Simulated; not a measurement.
## Reading a saddle point

A first-order saddle point of CH6ClSi, doublet, PBE0-D4/def2-TZVP, with one imaginary mode of 787i cm⁻¹:

```xyz
9
angstrom
H 0.0469 0.0859 0.1461
Si 0.7340 0.0560 -1.2912
Cl -0.3709 -1.2099 -2.4827
C -0.7455 0.0391 1.5675
H 0.7345 1.4006 -1.9216
H 2.1213 -0.4691 -1.2206
H -0.0677 -0.5736 2.1497
H -0.7824 1.0948 1.8084
H -1.6701 -0.4237 1.2444
```

Program: an electronic-structure code. Basis: def2-TZVPP and def2-QZVPP. Cores are frozen in the correlated methods; orbitals are unrestricted. Extrapolation: Hartree–Fock as exp(−7.88 √X), correlation as X^−2.97.

Question: Which contacts change along the imaginary mode, and what lies on either side? (Judge from chemistry; the calculation decides.)

Answer: The calculation gives: The step is SiH₃Cl ([SiH3][Cl]) + CH₃ → SiH₂Cl ([SiH2][Cl]) + CH₄, with the molecules in contact on both sides. Shortening one way: H1–C4; lengthening the same way: H1–Si2.
```json
{"pair": "H1–C4", "one side (Å)": "3.14", "saddle (Å)": "1.63", "other side (Å)": "1.09"}
{"pair": "H1–Si2", "one side (Å)": "1.48", "saddle (Å)": "1.59", "other side (Å)": "3.65"}
```

Question: Which side is lower, and how far does the saddle lie above each? (An estimate is asked for; the value comes from the calculation.)

Answer: Computed: The side with H1–C4 short is lower by 15.25 kcal/mol; the saddle lies 24.20 kcal/mol above it and 8.95 kcal/mol above the other (CCSD(T) at an estimated basis limit (MP2 extrapolated from triple and quadruple zeta, plus CCSD(T) − MP2 in triple zeta); electronic energies).

T1 diagnostic: at most 0.014. ⟨S²⟩ of the unrestricted Hartree–Fock references: 0.75 to 0.78 (a pure state has 0.75). The start structure is not quite a true minimum (one mode of 34i cm⁻¹). The end structure is not quite a true minimum (one mode of 38i cm⁻¹).

Radical steps of this kind take place in plasma deposition and etching.

Labels in which every atom is bracketed show which atoms are joined, not bond orders.

For scale, one of the runs: CCSD(T)/def2-TZVPP, 199 basis functions, launched by `dft run in.yaml --threads 4 --pin off --events-out ev --progress --plain --max-ram 9574MiB`. Hardware: 4 CPU threads of an Arm Neoverse N1, shared host. Wall time 2.9 min; peak host memory 5.7 GiB.
